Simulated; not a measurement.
System: fcc Au. Method: HSE06 (PAW).

A relaxed, unreconstructed slab of the (111) face has 6 atoms, two equal faces of 7.366 Å² each and an energy of -78912.7756 eV. A bulk cell of 3 atoms with the same orientation and in-plane k mesh has -39456.7738 eV. Energies are extrapolated to zero smearing.

Numerical settings: plane-wave cutoff 500 eV, 12×12×1 k mesh (along the axes of the cell as run), Fermi–Dirac smearing 0.1 eV, scalar-relativistic PAW data made under PBE.

Worked out: γ = (E_slab − N E_bulk per atom)/2A = [-78912.7756 − 6 × (-39456.7738/3)]/(2 × 7.366) = 0.0524 eV/Å². With 16.022 J/m² per eV/Å² this is 0.84 J/m², or 0.39 eV per surface cell and face.

Note: exact exchange on metals is sensitive to the k mesh and can open a false gap; the run warned that its exchange threshold was loose for the stress.

The program is a code for electronic structure.
